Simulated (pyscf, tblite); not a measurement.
Routes from `[SiH3][O][AsH2]`

Candidate steps break at most two bonds and form at most two. Each was searched with GFN2-xTB (tblite) first. PySCF, gas phase, ωB97X-D3(BJ)/def2-SVP geometries. MP2 and CC: frozen core, UHF for open shells. ΔMP2 is the change of the MP2 total energy from the triple- to the quadruple-zeta basis. Energies: CCSD(T)/def2-TZVPP + ΔMP2(QZVPP), eV, from the reactant's lowest minimum found, singlet surface.

| products | type | ΔE‡ | ΔE | ΔG‡ 298 K | ΔG‡ 900 K | ν‡ (cm⁻¹) |
|---|---|---|---|---|---|---|
| O=AsH + SiH₄ | elimination | 2.95 | +2.57 | 2.92 | 3.03 | 384i |
| HO–SiH₂–AsH₂ | concerted two-bond exchange | 4.20 | -0.52 | 4.06 | 4.09 | 1550i |

Candidates for which no direct saddle was found, with how the search ended (this doesn't prove that none exists):
- HO–AsH–SiH₃: search ended on a saddle between other species

Plain bond fissions, the loss of H₂ to the three-membered O–SiH₂–AsH ring (searched too) and candidates not yet searched are not listed, and one of them may be faster. Each barrier is that of the saddle found; lower ones may exist. One closed-shell reference is unstable to symmetry breaking; treat the single-reference values with care. The CCSD(T) − MP2 part came from the unnamed code, without density fitting, on the same reference. The frozen core leaves the outer d or s,p core shells of the metals and heavy elements correlated in the MP2 and CC values, and def2-TZVPP describes them poorly, which can shift differences by a few kcal/mol. Elements up to Kr have no core potential and no relativistic terms here.
